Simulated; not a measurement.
in.yaml

```yaml
crystal:
  periodic: [false, false, false]
  atoms:
    - {symbol: B, position_ang: [0.000000, 0.000000, 0.000000]}
    - {symbol: C, position_ang: [0.000000, 0.000000, 1.488912]}
basis:
  gaussian: {orbitals: cc-pVTZ}
magnetization: {spin_polarized: true, initial_magnetization: 1}
correlation: {method: ccsdt_q, electrons: outside_noble_gas}
```

```sh
$ dft run in.yaml --threads 1 --pin off --events-out ev --progress --plain --max-ram 2393MiB
```

Output:

```
706 factors; integrals over basis functions are off by at most 1.9e-7 eV
mean field evaluation 1: about -1692.4478 eV, gradient 1.1e1 eV
mean field evaluation 2: about -1692.4511 eV, gradient 1.1e1 eV
mean field evaluation 4: about -1693.3048 eV, gradient 1.5e0 eV
mean field evaluation 8: about -1693.3071 eV, gradient 3.1e-1 eV
mean field evaluation 16: about -1695.8618 eV, gradient 2.3e-4 eV
mean field evaluation 32: about -1693.3027 eV, gradient 1.9e-1 eV
mean field evaluation 64: about -1693.2580 eV, gradient 5.1e-1 eV
mean field evaluation 96: about -1693.2894 eV, gradient 5.0e-1 eV
mean field evaluation 128: about -1695.7376 eV, gradient 6.6e-5 eV
mean field evaluation 160: about -1695.5929 eV, gradient 1.6e-6 eV
...
cycle  53  -5.52078034 eV  change    1.2e-7 eV  update   3.6e-7
cycle  54  -5.52078050 eV  change   -1.6e-7 eV  update   3.0e-7
cycle  55  -5.52078057 eV  change   -7.5e-8 eV  update   2.8e-7
cycle   1  -5.52078058 eV  update   3.1e-7
cycle   2  -5.52078060 eV  change   -1.7e-8 eV  update   2.5e-7
cycle   3  -5.52078068 eV  change   -8.7e-8 eV  update   2.1e-7
cycle   4  -5.52078092 eV  change   -2.4e-7 eV  update   1.8e-7
cycle   5  -5.52078136 eV  change   -4.4e-7 eV  update   1.5e-7
cycle   6  -5.52078172 eV  change   -3.6e-7 eV  update   1.2e-7
cycle   7  -5.52078194 eV  change   -2.1e-7 eV  update   9.3e-8
perturbative correction -0.16115092 eV, -0.0059221871 hartree
WARN: the results are in doubt because among natural orbitals full CI differs from the method by +0.488 eV
Total energy: -1701.56178621 eV, -62.5312422832 hartree
In doubt: among natural orbitals full CI differs from the method by +0.488 eV
```

Ran on 1 thread of AMD EPYC 9R45, shared host: 52 s wall, 0.6 GiB peak host memory.
